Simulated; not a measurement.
The input, for the program:

```yaml
crystal:
  periodic: [false, false, false]
  atoms:
    - {symbol: Cl, position_ang: [0.000000, 0.000000, -2.166000]}
    - {symbol: Al, position_ang: [0.000000, 0.000000, -0.075200]}
    - {symbol: Ga, position_ang: [0.000000, 0.000000, 2.241200]}
basis:
  gaussian: {orbitals: cc-pVDZ}
total_charge: 1
magnetization: {spin_polarized: false, initial_magnetization: 4}
correlation: {method: ccsd_t, frozen_orbitals: {Cl: 0}}
scf: {lower_state_search: off}
output: {forces: true}
```

```sh
$ dft run in.yaml --threads 1 --pin off --events-out ev --progress --plain --max-ram 2393MiB
```

(1) One thing in this input was set wrong on purpose, beside settings that are merely unusual. What is the gravest fault, and what does the program do?

Results:

(1) Wrong frozen-orbital counts. How the run ends: refused.
```
these checks for a lower state are left out or cut short: starts, cluster_reference, orbital_swaps, neighbouring_geometries, increment
Error: "frozen_orbitals" has no count for Al
```

Cost: the CCSD(T)/cc-pVDZ run behind this (3 atoms in its input) lasted 0.03 s of wall time on one thread of Arm Neoverse V2. The host was shared, so the time is rough. The program was a development build.
